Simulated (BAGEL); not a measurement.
**C4H3F (SMILES FC=C1C=C1): a chain of runs**

Aim: a single-point energy (HF/cc-pVDZ), then a single-point energy (NEVPT2(4,4)/cc-pVDZ) of C4H3F. 

The results are computed with BAGEL 1.2.2.

### Step 1. The system as given

C4H3F has 8 atoms, charge 0, and is taken as a singlet. SMILES: `FC=C1C=C1`. The C2–C3 distance was set to 2.090 Å, away from the relaxed value.

Bond lengths: F1–C2 1.366 Å, C3–C4 1.450 Å, C3–C5 1.455 Å, C4–C5 1.319 Å, C2–H6 1.077 Å, C4–H7 1.062 Å, C5–H8 1.062 Å. Angles: C3–C4–C5 63.2°, C4–C3–C5 54.0°, C3–C5–C4 62.8°, F1–C2–H6 112.1°, C3–C4–H7 146.4°, C5–C4–H7 150.4°, C3–C5–H8 146.8°, C4–C5–H8 150.4°. A long bond or contact: C2–C3 2.090 Å.

### Step 2. The energy at HF/cc-pVDZ (density fitting with cc-pvdz-jkfit) (run 1)

hf.json

```json
{ "bagel": [

{
  "title": "molecule",
  "basis": "cc-pvdz.json",
  "df_basis": "cc-pvdz-jkfit",
  "angstrom": true,
  "geometry": [
    { "atom": "F", "xyz": [   -1.243588,    1.658108,    2.342870 ] },
    { "atom": "C", "xyz": [   -0.236228,    1.675398,    1.420750 ] },
    { "atom": "C", "xyz": [    0.014090,    0.106820,    0.063210 ] },
    { "atom": "C", "xyz": [    0.691620,   -0.551450,   -1.037450 ] },
    { "atom": "C", "xyz": [   -0.348830,   -1.175830,   -0.519340 ] },
    { "atom": "H", "xyz": [    0.367512,    2.563938,    1.497640 ] },
    { "atom": "H", "xyz": [    1.485380,   -0.506950,   -1.741700 ] },
    { "atom": "H", "xyz": [   -1.011570,   -2.005410,   -0.498770 ] }
  ]
},
{ "title": "hf" },
{ "title": "print", "file": "orbitals.molden", "orbitals": true }

]}
```

The basis set cc-pVDZ is read from a file made from the Basis Set Exchange's data (not shown).

Launch:

```bash
$ BAGEL_NUM_THREADS=1 BAGEL hf.json > hf.out
```

Log:

```text
* using 1 threads per process

  ===============================================================
  ===============================================================

  *** Geometry ***

  { "atom" : "F", "xyz" : [     -2.350041,      3.133370,      4.427383 ] },
  { "atom" : "C", "xyz" : [     -0.446406,      3.166043,      2.684828 ] },
  { "atom" : "C", "xyz" : [      0.026626,      0.201861,      0.119450 ] },
  { "atom" : "C", "xyz" : [      1.306972,     -1.042089,     -1.960496 ] },
  { "atom" : "C", "xyz" : [     -0.659193,     -2.221997,     -0.981410 ] },
  { "atom" : "H", "xyz" : [      0.694497,      4.845141,      2.830129 ] },
  { "atom" : "H", "xyz" : [      2.806961,     -0.957997,     -3.291336 ] },
  { "atom" : "H", "xyz" : [     -1.911590,     -3.789676,     -0.942539 ] },

  Number of auxiliary basis functions:      419

  Since a DF basis is specified, we compute 2- and 3-index integrals:
    o Being stored without compression. Storage requirement is 0.024 GB

  Number of basis functions:       85
  Number of electrons      :       36

    * METHOD: MOLECULE                             0.42

  *** RHF ***

  === Nuclear Repulsion ===
   127.5921290091

      * DIIS with orbital gradients will be used.

  === RHF iteration (cc-pvdz.json) ===
      0       -252.14075858          0.01204695           0.11
      1       -252.25275508          0.00645496           0.10
      2       -252.28699957          0.00239991           0.09
      3       -252.29275997          0.00083126           0.09
      4       -252.29376456          0.00050427           0.09
      5       -252.29432878          0.00026907           0.09
      6       -252.29468364          0.00018803           0.09
      7       -252.29482745          0.00005917           0.09
      8       -252.29483819          0.00003368           0.09
      9       -252.29484130          0.00001211           0.11
     10       -252.29484152          0.00000533           0.10
     11       -252.29484156          0.00000203           0.09
     12       -252.29484156          0.00000085           0.10
     13       -252.29484157          0.00000046           0.09
     14       -252.29484157          0.00000023           0.09
     15       -252.29484157          0.00000017           0.08
     16       -252.29484157          0.00000013           0.07
     17       -252.29484157          0.00000011           0.08
     18       -252.29484157          0.00000008           0.08
     19       -252.29484157          0.00000005           0.07
     20       -252.29484157          0.00000004           0.07
     21       -252.29484157          0.00000001           0.09
     22       -252.29484157          0.00000000           0.09
    * SCF iteration converged.

    * Permanent dipole moment:
           (   -0.756112,     1.659935,     1.892406) a.u.

    * METHOD: HF                                   2.29

    * METHOD: PRINT                                0.02

  ===============================================================
```

Wall time 3.3 s (1 thread of Intel Xeon at 2.50GHz (Skylake/Cascade Lake), shared host); peak memory 0.14 GiB.

### Step 3. A single-point energy at NEVPT2(4,4)/cc-pVDZ (density fitting with cc-pvdz-jkfit, property bond stretch) (run 2)

nevpt2.json

```json
{ "bagel": [

{
  "title": "molecule",
  "basis": "cc-pvdz.json",
  "df_basis": "cc-pvdz-jkfit",
  "angstrom": true,
  "geometry": [
    { "atom": "F", "xyz": [   -1.243588,    1.658108,    2.342870 ] },
    { "atom": "C", "xyz": [   -0.236228,    1.675398,    1.420750 ] },
    { "atom": "C", "xyz": [    0.014090,    0.106820,    0.063210 ] },
    { "atom": "C", "xyz": [    0.691620,   -0.551450,   -1.037450 ] },
    { "atom": "C", "xyz": [   -0.348830,   -1.175830,   -0.519340 ] },
    { "atom": "H", "xyz": [    0.367512,    2.563938,    1.497640 ] },
    { "atom": "H", "xyz": [    1.485380,   -0.506950,   -1.741700 ] },
    { "atom": "H", "xyz": [   -1.011570,   -2.005410,   -0.498770 ] }
  ]
},
{ "title": "hf" },
{ "title": "nevpt2", "nstate": 1, "nact": 4, "nclosed": 16, "active": [15, 18, 19, 20], "maxiter": 200, "natocc": true, "ncore": 5 }

]}
```

The basis set cc-pVDZ is read from a file made from the Basis Set Exchange's data (not shown).

Launch:

```bash
$ BAGEL_NUM_THREADS=1 BAGEL nevpt2.json > nevpt2.out
```

Log:

```text
* using 1 threads per process

  ===============================================================
  ===============================================================

  *** Geometry ***

  { "atom" : "F", "xyz" : [     -2.350041,      3.133370,      4.427383 ] },
  { "atom" : "C", "xyz" : [     -0.446406,      3.166043,      2.684828 ] },
  { "atom" : "C", "xyz" : [      0.026626,      0.201861,      0.119450 ] },
  { "atom" : "C", "xyz" : [      1.306972,     -1.042089,     -1.960496 ] },
  { "atom" : "C", "xyz" : [     -0.659193,     -2.221997,     -0.981410 ] },
  { "atom" : "H", "xyz" : [      0.694497,      4.845141,      2.830129 ] },
  { "atom" : "H", "xyz" : [      2.806961,     -0.957997,     -3.291336 ] },
  { "atom" : "H", "xyz" : [     -1.911590,     -3.789676,     -0.942539 ] },

  Number of auxiliary basis functions:      419

  Since a DF basis is specified, we compute 2- and 3-index integrals:
    o Being stored without compression. Storage requirement is 0.024 GB

  Number of basis functions:       85
  Number of electrons      :       36

    * METHOD: MOLECULE                             0.36

  *** RHF ***

  === Nuclear Repulsion ===
   127.5921290091

      * DIIS with orbital gradients will be used.

  === RHF iteration (cc-pvdz.json) ===
      0       -252.14075858          0.01204695           0.09
      1       -252.25275508          0.00645496           0.09
      2       -252.28699957          0.00239991           0.08
      3       -252.29275997          0.00083126           0.09
      4       -252.29376456          0.00050427           0.09
      5       -252.29432878          0.00026907           0.08
      6       -252.29468364          0.00018803           0.08
      7       -252.29482745          0.00005917           0.09
      8       -252.29483819          0.00003368           0.09
      9       -252.29484130          0.00001211           0.09
     10       -252.29484152          0.00000533           0.09
     11       -252.29484156          0.00000203           0.07
     12       -252.29484156          0.00000085           0.06
     13       -252.29484157          0.00000046           0.06
     14       -252.29484157          0.00000023           0.06
     15       -252.29484157          0.00000017           0.06
     16       -252.29484157          0.00000013           0.06
     17       -252.29484157          0.00000011           0.06
     18       -252.29484157          0.00000008           0.06
     19       -252.29484157          0.00000005           0.06
     20       -252.29484157          0.00000004           0.06
     21       -252.29484157          0.00000001           0.06
     22       -252.29484157          0.00000000           0.06
    * SCF iteration converged.

    * Permanent dipole moment:
           (   -0.756112,     1.659935,     1.892406) a.u.

    * METHOD: HF                                   1.91

    * freezing 5 orbitals
  ---------------------------
      CASSCF calculation
  ---------------------------

    ==== Active orbitals : =====
         Orbital 15
         Orbital 18
         Orbital 19
         Orbital 20
    ============================

    * nstate   :      1
    * nclosed  :     16
    * nact     :      4
    * nvirt    :     65
  === CASSCF iteration (cc-pvdz.json) ===

    * Using the second-order algorithm

      0  0      -252.31887385     4.31e-03      0.05

      1  0      -252.33958413     3.93e-03      0.77

      2  0      -252.34473002     2.98e-03      0.75

      3  0      -252.34875576     2.72e-03      0.79

      4  0      -252.35207287     2.27e-03      0.63

      5  0      -252.35421571     1.63e-03      0.54

      6  0      -252.35525455     1.02e-03      0.45

      7  0      -252.35564627     5.82e-04      0.63

      8  0      -252.35577005     3.12e-04      0.63

      9  0      -252.35580521     1.62e-04      0.58

     10  0      -252.35581463     8.27e-05      0.67

     11  0      -252.35581707     4.18e-05      0.65

     12  0      -252.35581770     2.11e-05      0.66

     13  0      -252.35581786     1.06e-05      0.72

     14  0      -252.35581790     5.32e-06      0.81

     15  0      -252.35581791     2.67e-06      0.92

     16  0      -252.35581791     1.34e-06      0.77

     17  0      -252.35581791     6.71e-07      0.75

     18  0      -252.35581791     3.36e-07      0.77

     19  0      -252.35581791     1.69e-07      0.74

     20  0      -252.35581791     8.46e-08      0.53

     21  0      -252.35581791     4.24e-08      0.52

     22  0      -252.35581791     2.13e-08      0.41

     23  0      -252.35581791     1.07e-08      0.37

     24  0      -252.35581791     5.34e-09      0.39

    * Second-order optimization converged. *

     guess   0:   closed 11..                 open ....

  === FCI iteration ===

      0  0      -252.25761152     3.47e-02      0.00
      1  0      -252.33314004     1.67e-02      0.00
      2  0      -252.35262699     8.42e-03      0.00
      3  0      -252.35570396     1.53e-03      0.00
      4  0      -252.35581456     2.54e-04      0.00
      5  0      -252.35581788     2.10e-05      0.00
      6  0      -252.35581790     5.31e-06      0.00
      7  0      -252.35581791     5.19e-06      0.00
      8  0      -252.35581791     1.42e-06      0.00
      9  0      -252.35581791     2.81e-07      0.00
     10  0      -252.35581791     4.78e-08      0.00
     11  0      -252.35581791     2.97e-09      0.00
     12  0      -252.35581791     2.76e-10      0.00
     13  0 *    -252.35581791     4.09e-11      0.00

     * ci vector, state   0, <S^2> = 0.0000
       22..     0.8836316701
       2.2.    -0.4255643944
       .2.2    -0.1449252259
       ..22     0.0738765606
       ab.2    -0.0618203733
       ba.2    -0.0618203733

  === DF-NEVPT2 calculation ===

    * 3-index integral transformation done
    * assembly done

      NEVPT2 correlation energy:   -0.6711106041      0.47

          (+0)     -0.4495440289
          (+0)'    -0.0857843669
          (+1)     -0.0233578178
          (+1)'    -0.0000063262
          (+2)     -0.0018463072
          (-1)     -0.0983622599
          (-1)'    -0.0035587244
          (-2)     -0.0086507727

      NEVPT2 total energy:       -253.0269285130

    * METHOD: NEVPT2                              16.43

  ===============================================================
```

It took 19 s on 1 thread of Intel Xeon at 2.50GHz (Skylake/Cascade Lake), shared host; peak memory 0.14 GiB.

### Step 4. Results

```
                                quantity          value
         run 1, HF/cc-pVDZ: total energy  -252.29484 Eh
        run 1, HF/cc-pVDZ: dipole moment         6.68 D
          run 1, HF/cc-pVDZ: HOMO energy       -6.20 eV
          run 1, HF/cc-pVDZ: LUMO energy        2.78 eV
        run 1, HF/cc-pVDZ: HOMO–LUMO gap        8.98 eV
run 2, NEVPT2(4,4)/cc-pVDZ: total energy  -253.02693 Eh
```
